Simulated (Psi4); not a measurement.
# A workflow on SiNH4S (SMILES N[SiH2][S])

Wanted: a geometry optimisation (USVWN-RPA/6-31G*), then the harmonic vibrations of SiNH4S. Input form: an ASE script.

The calculation is run with Psi4 1.11.

1 further run of the same task is left out (it didn't finish).

**1. The molecule**

The species is SiNH4S (7 atoms), meant as a doublet with charge 0. SMILES: `N[SiH2][S]`. The coordinates come from a PBE0-D4/def2-TZVP relaxation. This is one conformer, not always the lowest. The run starts from this shape.

Bond lengths: N1–Si2 1.724 Å, Si2–S3 2.123 Å, N1–H4 1.009 Å, N1–H5 1.009 Å, Si2–H6 1.483 Å, Si2–H7 1.483 Å. Angles: N1–Si2–S3 104.9°, N1–Si2–H6 108.6°, N1–Si2–H7 108.6°, S3–Si2–H6 112.0°, S3–Si2–H7 112.0°, Si2–N1–H4 119.1°, Si2–N1–H5 119.1°, H6–Si2–H7 110.4°, H4–N1–H5 110.8°.

**2. A structure relaxation at USVWN-RPA/6-31G(d) (density fitting, Cartesian functions) (run 1)**

The input, h4nssi.xyz:

```xyz
7
H4NSSi
N     -0.745300     0.024700    -0.769600
Si     0.651700    -0.008000     0.239500
S     -0.104200    -0.184300     2.215000
H     -1.342400     0.837600    -0.753400
H     -1.289700    -0.817300    -0.880200
H      1.406500     1.253500     0.044800
H      1.484600    -1.174200    -0.141800
```

The input, h4nssi_ase.py:

```python
import numpy as np
from ase.calculators.psi4 import Psi4
from ase.io import read
from ase.optimize import LBFGS

mol = read('h4nssi.xyz')
calc = Psi4(atoms=mol, method='svwn', basis='6-31G*', memory='1600MB', num_threads=1, charge=0, multiplicity=2, label='calc', reference='uks')
calc.psi4.set_options({'level_shift': 0.3, 'level_shift_cutoff': 1e-09, 'd_convergence': 1e-06, 'maxiter': 150})
mol.calc = calc

opt = LBFGS(mol)
done = opt.run(fmax=0.02, steps=40)
print('converged:', done)
for s, p in zip(mol.symbols, mol.positions):
    print(f'{s:2s} {p[0]:12.6f} {p[1]:12.6f} {p[2]:12.6f}')
```

Run with:

```bash
python h4nssi_ase.py
```

calc.dat:

```text
[...]
  Running in c1 symmetry.
[...]
  Nuclear repulsion =  141.648258181200106
[...]
  Multiplicity = 2
[...]
  Nalpha       = 21
  Nbeta        = 20
[...]
    Number of basis functions: 61
[...]
   @DF-UKS iter   1:  -742.27039871160321    1.23861e-02   1.42694e-02 ADIIS/DIIS/SHIFT
[...]
   @DF-UKS iter  16:  -742.62052180794569   -5.26825e-09   6.34077e-07 DIIS/SHIFT
[...]
   @S^2 Observed:                7.513454122E-01
[...]
    Orbital Energies [Eh]
    ---------------------
    Alpha Occupied:
       1A    -87.750877     2A    -65.170320     3A    -13.892355
       4A     -7.665216     5A     -5.726423     6A     -5.716810
       7A     -5.710782     8A     -5.065458     9A     -3.506702
      10A     -3.505887    11A     -3.505726    12A     -0.797235
      13A     -0.662840    14A     -0.501640    15A     -0.474172
      16A     -0.383125    17A     -0.348539    18A     -0.329581
      19A     -0.270315    20A     -0.257720    21A     -0.241019
    Alpha Virtual:
      22A      0.276614    23A      0.305325    24A      0.335071
      25A      0.352549    26A      0.375890    27A      0.376247
[...]
  @DF-UKS Final Energy:  -742.62052180794569
   => Energetics <=
    Nuclear Repulsion Energy =            141.6482581812001058
    One-Electron Energy =               -1309.8656836190607464
    Two-Electron Energy =                 478.3353977323186541
    DFT Exchange-Correlation Energy =     -52.7384941024036564
    Empirical Dispersion Energy =           0.0000000000000000
    VV10 Nonlocal Energy =                  0.0000000000000000
    Total Energy =                       -742.6205218079456927
[...]
 Multipole Moments:
 ------------------------------------------------------------------------------------
     Multipole            Electronic (a.u.)      Nuclear  (a.u.)        Total (a.u.)
 ------------------------------------------------------------------------------------
 L = 1.  Multiply by 2.5417464519 to convert [e a0] to [Debye]
 Dipole X            :         -0.0368536           -0.5043094           -0.5411630
 Dipole Y            :         -0.3352680            0.3743345            0.0390665
 Dipole Z            :          4.3414071           -5.0729283           -0.7315212
 Magnitude           :                                                    0.9107726
[...]
  -Total Gradient:
     Atom            X                  Y                   Z
    ------   -----------------  -----------------  -----------------
       1        0.000319766533     0.000007273228     0.000078617738
       2       -0.000014983455     0.000012329277    -0.000189712674
       3       -0.000111102333    -0.000022631597     0.000243513550
       4       -0.000133233721    -0.000144665425    -0.000058317905
       5       -0.000142525086     0.000141872147    -0.000034445671
       6       -0.000040255007     0.000017925926    -0.000075626718
       7       -0.000037630516    -0.000008642910    -0.000076845331
[...]
```

On the terminal:

```text
Step     Time          Energy          fmax
LBFGS:    0 hh:mm:ss   -20207.483941        1.466966
LBFGS:    1 hh:mm:ss   -20207.529889        1.026615
LBFGS:    2 hh:mm:ss   -20207.573865        1.026658
LBFGS:    3 hh:mm:ss   -20207.623484        0.541841
LBFGS:    4 hh:mm:ss   -20207.642839        0.492394
LBFGS:    5 hh:mm:ss   -20207.664668        0.427093
LBFGS:    6 hh:mm:ss   -20207.676076        0.491164
LBFGS:    7 hh:mm:ss   -20207.684517        0.339689
LBFGS:    8 hh:mm:ss   -20207.692598        0.259921
LBFGS:    9 hh:mm:ss   -20207.699887        0.313125
LBFGS:   10 hh:mm:ss   -20207.708423        0.389151
LBFGS:   11 hh:mm:ss   -20207.718095        0.370364
LBFGS:   12 hh:mm:ss   -20207.725263        0.283149
LBFGS:   13 hh:mm:ss   -20207.728502        0.151410
LBFGS:   14 hh:mm:ss   -20207.729864        0.110294
LBFGS:   15 hh:mm:ss   -20207.730777        0.146163
LBFGS:   16 hh:mm:ss   -20207.731889        0.184934
LBFGS:   17 hh:mm:ss   -20207.732985        0.154878
LBFGS:   18 hh:mm:ss   -20207.733564        0.068493
LBFGS:   19 hh:mm:ss   -20207.733689        0.016937
converged: True
N     -0.745008     0.030940    -0.849912
Si     0.537146    -0.015355     0.287302
S      0.222838    -0.185865     2.371439
H     -1.341259     0.859026    -0.895011
H     -1.287839    -0.816699    -1.023475
H      1.300786     1.269096     0.130139
H      1.380426    -1.209398    -0.060318
```

It took 1.7 min on 1 thread of Intel Xeon Platinum 8375C at 2.90GHz (Ice Lake), shared host; peak memory 0.64 GiB.

Steps, from the record of the run:

```csv
step,energy from the first frame kept (eV),largest force (eV/Å)
0,0.0000,1.4670
1,-0.0459,1.0266
2,-0.0899,1.0267
3,-0.1395,0.5418
4,-0.1589,0.4924
5,-0.1807,0.4271
6,-0.1921,0.4912
7,-0.2006,0.3397
8,-0.2087,0.2599
9,-0.2159,0.3131
10,-0.2245,0.3891
11,-0.2342,0.3704
12,-0.2413,0.2832
13,-0.2446,0.1514
14,-0.2459,0.1103
15,-0.2468,0.1462
16,-0.2479,0.1849
17,-0.2490,0.1549
18,-0.2496,0.0685
19,-0.2497,0.0169
```

After the run. Bond lengths: N1–Si2 1.714 Å, Si2–S3 2.115 Å, N1–H4 1.021 Å, N1–H5 1.021 Å, Si2–H6 1.503 Å, Si2–H7 1.503 Å. Angles: N1–Si2–S3 123.0°, N1–Si2–H6 106.7°, N1–Si2–H7 106.7°, S3–Si2–H6 104.3°, S3–Si2–H7 104.3°, Si2–N1–H4 119.2°, Si2–N1–H5 119.2°, H6–Si2–H7 111.7°, H4–N1–H5 110.8°.

**3. Vibrational wavenumbers at USVWN-RPA/6-31G(d) (density fitting, Cartesian functions) (run 2)**

The input, h4nssi_ase.py:

```python
import numpy as np
from ase.calculators.psi4 import Psi4
from ase import Atoms
from ase.vibrations import Vibrations

atoms = Atoms(['N', 'Si', 'S', 'H', 'H', 'H', 'H'], positions=[
    [-0.835371, 0.033068, -0.915251],
    [0.446783, -0.013227, 0.221962],
    [0.132475, -0.183737, 2.306099],
    [-1.431622, 0.861155, -0.960351],
    [-1.378202, -0.814570, -1.088814],
    [1.210423, 1.271225, 0.064799],
    [1.290063, -1.207269, -0.125657],
])
calc = Psi4(atoms=atoms, method='svwn', basis='6-31G*', memory='1600MB', num_threads=1, charge=0, multiplicity=2, label='calc', reference='uks')
atoms.calc = calc

vib = Vibrations(atoms, delta=0.005)
vib.run()
vib.summary()
```

Run with:

```bash
python h4nssi_ase.py
```

calc.dat (excerpt; [...] marks lines left out):

```text
[...]
  Running in c1 symmetry.
[...]
  Nuclear repulsion =  141.655369555493110
[...]
  Multiplicity = 2
[...]
  Nalpha       = 21
  Nbeta        = 20
[...]
    Number of basis functions: 61
[...]
   @DF-UKS iter   1:  -742.27048053656438    1.25738e-02   1.42675e-02 ADIIS/DIIS
[...]
   @DF-UKS iter  17:  -742.62052142156074   -2.38742e-12   2.30711e-09 DIIS
[...]
   @S^2 Observed:                7.513453422E-01
[...]
  @DF-UKS Final Energy:  -742.62052142156074
   => Energetics <=
    Nuclear Repulsion Energy =            141.6553695554931096
    One-Electron Energy =               -1309.8809783778328892
    Two-Electron Energy =                 478.3438716674958187
    DFT Exchange-Correlation Energy =     -52.7387842667166922
    Empirical Dispersion Energy =           0.0000000000000000
    VV10 Nonlocal Energy =                  0.0000000000000000
    Total Energy =                       -742.6205214215607384
[...]
 Multipole Moments:
 ------------------------------------------------------------------------------------
     Multipole            Electronic (a.u.)      Nuclear  (a.u.)        Total (a.u.)
 ------------------------------------------------------------------------------------
 L = 1.  Multiply by 2.5417464519 to convert [e a0] to [Debye]
 Dipole X            :         -0.0365603           -0.5043096           -0.5408699
 Dipole Y            :         -0.3359428            0.3743359            0.0383932
 Dipole Z            :          4.3345555           -5.0684866           -0.7339311
 Magnitude           :                                                    0.9125071
[...]
  -Total Gradient:
     Atom            X                  Y                   Z
    ------   -----------------  -----------------  -----------------
       1        0.000264146823     0.000083891127     0.000089083925
       2        0.000173873609    -0.000353951602    -0.000442155671
       3       -0.000060944197    -0.000030734068     0.000191032999
       4       -0.000160099776    -0.000150097784    -0.000058874016
       5       -0.000132236900     0.000141581536    -0.000033109158
       6       -0.000034782417     0.000039329444    -0.000016730778
       7       -0.000209638966     0.000273042514     0.000157804116
[...]
```

Standard output:

```text
---------------------
  #    meV     cm^-1
---------------------
  0    1.5i     12.3i
  1    0.2i      1.8i
  2    0.1i      0.4i
  3    0.1       1.0
  4    0.9       7.6
  5    0.9       7.7
  6   11.9      95.8
  7   27.9     225.2
  8   40.2     323.9
  9   56.8     458.1
 10   61.0     491.7
 11   68.3     550.9
 12   94.6     762.9
 13  101.6     819.8
 14  108.0     870.9
 15  109.5     883.1
 16  192.2    1550.0
 17  266.1    2146.6
 18  267.0    2153.3
 19  432.9    3491.6
 20  445.3    3591.6
---------------------
Zero-point energy: 1.143 eV
```

It took 3.6 min on 1 thread of Intel Xeon Platinum 8375C at 2.90GHz (Ice Lake), shared host; peak memory 1.1 GiB.

**4. What came out**

| quantity | value |
| --- | --- |
| run 1, USVWN-RPA/6-31G*: total energy at the end | -742.62052 Eh |
| run 1, USVWN-RPA/6-31G*: dipole moment | 2.31 D |
| run 1, USVWN-RPA/6-31G*: HOMO energy (highest over α and β) | -6.29 eV |
| run 1, USVWN-RPA/6-31G*: ⟨S²⟩ | 0.751 |
| run 2, USVWN-RPA/6-31G*: dipole moment | 2.32 D |
| run 2, USVWN-RPA/6-31G*: LUMO energy (lowest over α and β) | -6.26 eV |

**Reading.** The optimisation (run 1, USVWN-RPA/6-31G*) took 19 steps and changed the energy by -0.250 eV.
